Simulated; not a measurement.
Results of PBEsol (PAW) for chalcopyrite AgGaSe2.

Settings: plane-wave cutoff 520 eV, 8×8×8 k mesh, Fermi–Dirac smearing 0.01 eV, no spin polarisation, scalar-relativistic PAW data made under PBE.

On both sides of the equilibrium volume: at 23.805 Å³/atom the pressure is 1.28 GPa and the direct gap at Γ 0.283 eV; at 24.777 Å³/atom they are -1.14 GPa and 0.178 eV. The fitted bulk modulus is 60.3 GPa.

Q: Work out the volume deformation potential of this gap and its pressure coefficient, in two ways.

A: a_V = dE_g/d ln V = (0.178 − 0.283)/ln(24.777/23.805) = -2.62 eV. Since dP = −B d ln V, dE_g/dP = −a_V/B = 43 meV/GPa. Straight from the pressures: (0.283 − 0.178)/(1.28 − (-1.14)) = 43 meV/GPa. At this level and over this range the gap at Γ widens under pressure.

Spin–orbit coupling is not included; it can close a gap this small.

The program is a first-principles code.
